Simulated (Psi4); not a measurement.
# H2O3 (trioxidane): B3LYP/6-31G(d) (spherical functions)

What is the vertical singlet–triplet gap of H2O3 (trioxidane) at B3LYP/6-31G* (spherical functions)? 

The results are computed with Psi4 1.11.

### 1 The system as given

The species is H2O3 (5 atoms), meant as a singlet with charge 0. SMILES: `OOO`. Geometry: relaxed at PBE0-D4/def2-TZVP. This is one conformer, not always the lowest.

Bond lengths: O1–O2 1.402 Å, O2–O3 1.402 Å, O1–H4 0.969 Å, O3–H5 0.969 Å. Angles: O1–O2–O3 107.8°, O2–O1–H4 102.4°, O2–O3–H5 102.4°.

### 2 Energy and gradient at B3LYP/6-31G(d) (spherical functions)

Contents of h2o3.json:

```json
{
 "schema_name": "qcschema_input",
 "schema_version": 1,
 "molecule": {
  "schema_name": "qcschema_molecule",
  "schema_version": 2,
  "symbols": ["O", "O", "O", "H", "H"],
  "geometry": [-0.34228609, 2.05791175, -0.50293171, 1.19345653, -0.08450855, -0.77490109, 0.1158969, -2.04188687, 0.64989571, -1.67866261, 1.74038107, -1.71279107, 0.71155747, -1.67189739, 2.34070926],
  "molecular_charge": 0,
  "molecular_multiplicity": 1,
  "fix_symmetry": "c1"
 },
 "driver": "gradient",
 "model": {
  "method": "b3lyp",
  "basis": "6-31G*"
 },
 "keywords": {
  "reference": "rks",
  "puream": true,
  "e_convergence": 1e-09,
  "d_convergence": 1e-08,
  "scf_type": "pk",
  "dft_radial_points": 99,
  "dft_spherical_points": 590,
  "scf_properties": ["MAYER_INDICES", "LOWDIN_CHARGES", "DIPOLE"]
 }
}
```

On the command line:

```bash
$ psi4 --qcschema h2o3.json -n 1 --memory 2200MB
```

stdout:

```text
[...]
  Running in c1 symmetry.
[...]
  Nuclear repulsion =   80.017886940147577
[...]
  Multiplicity = 1
[...]
  Nalpha       = 13
  Nbeta        = 13
[...]
    Number of basis functions: 46
[...]
   @RKS iter   1:  -226.56287924013890   -3.71235e-01   1.17126e-02 DIIS/ADIIS
[...]
   @RKS iter  11:  -226.67187723665140   -5.68434e-13   1.38674e-09 DIIS
[...]
    Orbital Energies [Eh]
    ---------------------
    Doubly Occupied:
       1A    -19.263052     2A    -19.208280     3A    -19.208213
       4A     -1.195760     5A     -1.034279     6A     -0.835081
       7A     -0.589968     8A     -0.493855     9A     -0.485389
      10A     -0.442712    11A     -0.321500    12A     -0.312890
      13A     -0.288992
[...]
  @RKS Final Energy:  -226.67187723665140
   => Energetics <=
    Nuclear Repulsion Energy =             80.0178869401475765
    One-Electron Energy =                -470.6825237105936139
    Two-Electron Energy =                 185.3544366296304986
    DFT Exchange-Correlation Energy =     -21.3616770958358799
    Empirical Dispersion Energy =           0.0000000000000000
    VV10 Nonlocal Energy =                  0.0000000000000000
    Total Energy =                       -226.6718772366513974
[...]
 Multipole Moments:
 ------------------------------------------------------------------------------------
     Multipole            Electronic (a.u.)      Nuclear  (a.u.)        Total (a.u.)
 ------------------------------------------------------------------------------------
 L = 1.  Multiply by 2.5417464519 to convert [e a0] to [Debye]
 Dipole X            :          0.4156912           -0.7671202           -0.3514290
 Dipole Y            :         -0.0294318            0.0543230            0.0248912
 Dipole Z            :         -0.2699103            0.4980865            0.2281762
 Magnitude           :                                                    0.4197455
[...]
  -Total Gradient:
     Atom            X                  Y                   Z
    ------   -----------------  -----------------  -----------------
       1        0.003438018364    -0.016652712148    -0.007638389562
       2       -0.016705561640     0.001185316583     0.010845912567
       3        0.009983672335     0.015697748873    -0.001085937825
       4        0.006039930040     0.002321677376     0.005445109099
       5       -0.002756071313    -0.002552029857    -0.007566686520
[...]
```

The result, in JSON:

```text
{
 "driver": "gradient",
 "model": {
  "method": "b3lyp",
  "basis": "6-31G*"
 },
 "success": true,
 "return_result": [0.003438018364390713, -0.016652712148159582, -0.007638389561889697, -0.016705561639592303, 0.0011853165834789462, 0.010845912566924715, 0.009983672334978433, 0.015697748872520692, -0.001085937825403005, 0.006039930040364433, 0.002321677375969715, 0.005445109099412038, -0.0027560713127068176, -0.002552029857419917, -0.007566686519529631],
 "properties": {
  "calcinfo_nbasis": 46,
  "calcinfo_nmo": 46,
  "calcinfo_nalpha": 13,
  "calcinfo_nbeta": 13,
  "calcinfo_natom": 5,
  "nuclear_repulsion_energy": 80.01788694014758,
  "return_energy": -226.6718772366514,
  "return_gradient": [0.003438018364390713, -0.016652712148159582, -0.007638389561889697, -0.016705561639592303, 0.0011853165834789462, 0.010845912566924715, 0.009983672334978433, 0.015697748872520692, -0.001085937825403005, 0.006039930040364433, 0.002321677375969715, 0.005445109099412038, -0.0027560713127068176, -0.002552029857419917, -0.007566686519529631],
  "scf_one_electron_energy": -470.6825237105936,
  "scf_two_electron_energy": 185.3544366296305,
  "scf_xc_energy": -21.36167709583588,
  "scf_dipole_moment": [-0.3514289884916215, 0.024891164827977597, 0.2281762426939138],
  "scf_total_energy": -226.6718772366514,
  "scf_total_gradient": [0.003438018364390713, -0.016652712148159582, -0.007638389561889697, -0.016705561639592303, 0.0011853165834789462, 0.010845912566924715, 0.009983672334978433, 0.015697748872520692, -0.001085937825403005, 0.006039930040364433, 0.002321677375969715, 0.005445109099412038, -0.0027560713127068176, -0.002552029857419917, -0.007566686519529631],
  "scf_iterations": 11
 }
}
```

Wall time 11 s (1 thread of Intel Xeon Platinum 8259CL at 2.50GHz (Skylake/Cascade Lake), shared host); peak memory 0.58 GiB.

### 3 The triplet, same level

Contents of calc.py:

```python
import psi4

psi4.set_memory('2200 MB')
psi4.set_num_threads(1)
psi4.set_output_file('output.dat', False)

molecule = psi4.geometry("""
0 3
O     -0.181130     1.089000    -0.266140
O      0.631550    -0.044720    -0.410060
O      0.061330    -1.080520     0.343910
H     -0.888310     0.920970    -0.906370
H      0.376540    -0.884730     1.238650
units angstrom
symmetry c1
no_reorient
no_com
""")

psi4.set_options({
    'reference': 'uks',
    'puream': True,
    'e_convergence': 1e-09,
    'd_convergence': 1e-08,
    'scf_type': 'pk',
    'dft_radial_points': 99,
    'dft_spherical_points': 590,
    'maxiter': 100,
})

result, w = psi4.gradient("b3lyp/6-31G*", molecule=molecule, return_wfn=True)
psi4.oeprop(w, "QUADRUPOLE", "DIPOLE", "MULLIKEN_CHARGES")
print('gradient / Eh bohr^-1')
print(result.np.round(6))
print(f'energy = {w.energy():.10f} Eh')
for k, v in sorted(psi4.core.scalar_variables().items()):
    print(f'{k:45s} {v:18.10f}')
```

On the command line:

```bash
$ python calc.py
```

output.dat:

```text
[...]
  Running in c1 symmetry.
[...]
  Nuclear repulsion =   80.017886790618761
[...]
  Multiplicity = 3
[...]
  Nalpha       = 14
  Nbeta        = 12
[...]
    Number of basis functions: 46
[...]
   @UKS iter   1:  -226.30465684872607   -1.13013e-01   1.45184e-02 DIIS/ADIIS
[...]
   @UKS iter  15:  -226.46924769047823   -1.36424e-12   4.25382e-09 DIIS
[...]
   @S^2 Observed:                2.006695502E+00
[...]
  @UKS Final Energy:  -226.46924769047823
   => Energetics <=
    Nuclear Repulsion Energy =             80.0178867906187605
    One-Electron Energy =                -470.6173401623842665
    Two-Electron Energy =                 185.5283091326672888
    DFT Exchange-Correlation Energy =     -21.3981034513800132
    Empirical Dispersion Energy =           0.0000000000000000
    VV10 Nonlocal Energy =                  0.0000000000000000
    Total Energy =                       -226.4692476904782268
[...]
  -Total Gradient:
     Atom            X                  Y                   Z
    ------   -----------------  -----------------  -----------------
       1        0.062901011796    -0.170856114295     0.010193909186
       2       -0.115409556287     0.008148249452     0.074945898930
       3        0.032972630839     0.164088109181    -0.072465604403
       4        0.013570285633     0.000303870109    -0.000588452332
       5        0.005965409588    -0.001684099024    -0.012085609727
[...]
 Multipole Moments:
 ------------------------------------------------------------------------------------
     Multipole            Electronic (a.u.)      Nuclear  (a.u.)        Total (a.u.)
 ------------------------------------------------------------------------------------
 L = 1.  Multiply by 2.5417464519 to convert [e a0] to [Debye]
 Dipole X            :         -6.8778774            6.7694336           -0.1084437
 Dipole Y            :          0.4871128           -0.4793857            0.0077271
 Dipole Z            :          4.4659586           -4.3955786            0.0703800
 Magnitude           :                                                    0.1295110
 L = 2.  Multiply by 1.3450342976 to convert [e a0^2] to [Debye ang]
 Quadrupole XX       :        -27.1618848           15.7636651          -11.3982197
 Quadrupole XY       :         11.5298148          -12.4463655           -0.9165507
[...]
  Mulliken Charges: (a.u.)
   Center  Symbol    Alpha    Beta     Spin     Total
       1     O     4.44469  4.03081  0.41388 -0.47550
       2     O     4.48672  3.39602  1.09070  0.11726
       3     O     4.44474  4.03077  0.41397 -0.47551
       4     H     0.31192  0.27120  0.04072  0.41688
       5     H     0.31193  0.27120  0.04072  0.41687
   Total alpha = 14.00000, Total beta = 12.00000, Total charge =  0.00000
```

The script printed:

```text
gradient / Eh bohr^-1
[[ 0.062901 -0.170856  0.010194]
 [-0.11541   0.008148  0.074946]
 [ 0.032973  0.164088 -0.072466]
 [ 0.01357   0.000304 -0.000588]
 [ 0.005965 -0.001684 -0.012086]]
energy = -226.4692476905 Eh
CURRENT ENERGY                                   -226.4692476905
CURRENT REFERENCE ENERGY                         -226.4692476905
DD SOLVATION ENERGY                                 0.0000000000
DFT FUNCTIONAL TOTAL ENERGY                      -226.4692476905
DFT TOTAL ENERGY                                 -226.4692476905
DFT VV10 ENERGY                                     0.0000000000
DFT XC ENERGY                                     -21.3981034514
GRID ELECTRONS ALPHA                               13.9999999515
GRID ELECTRONS BETA                                11.9999999874
GRID ELECTRONS TOTAL                               25.9999999389
NUCLEAR REPULSION ENERGY                           80.0178867906
ONE-ELECTRON ENERGY                              -470.6173401624
PCM POLARIZATION ENERGY                             0.0000000000
PE ENERGY                                           0.0000000000
SCF ITERATION ENERGY                             -226.4692476905
SCF ITERATIONS                                     15.0000000000
SCF TOTAL ENERGY                                 -226.4692476905
TWO-ELECTRON ENERGY                               185.5283091327
XC GRID RADIAL POINTS                              99.0000000000
XC GRID SPHERICAL POINTS                          590.0000000000
XC GRID TOTAL POINTS                           278895.0000000000
```

Wall time 20 s (1 thread of Intel Xeon Platinum 8259CL at 2.50GHz (Skylake/Cascade Lake), shared host); peak memory 0.58 GiB.

### 4 Summary of results

Level: B3LYP/6-31G* (spherical functions).

```
                                        quantity          value
                           singlet: total energy  -226.67188 Eh
                          singlet: dipole moment         1.07 D
                            singlet: HOMO energy       -7.86 eV
                            singlet: LUMO energy        0.74 eV
                          singlet: HOMO–LUMO gap        8.60 eV
               singlet: largest force on an atom     1.026 eV/Å
                           triplet: total energy  -226.46925 Eh
                          triplet: dipole moment         0.33 D
     triplet: HOMO energy (highest over α and β)       -2.32 eV
                                   triplet: ⟨S²⟩          2.007
               triplet: largest force on an atom     9.378 eV/Å
vertical energy of the triplet above the singlet       5.514 eV
```

**Reading.** At this shape the triplet lies 5.51 eV (127 kcal/mol) above the singlet. The largest force (singlet) is 1.03 eV/Å: the shape isn't a stationary point for this species at this level. Mulliken charges (triplet) run from -0.48 on O3 to +0.42 on H4; they depend strongly on the basis.
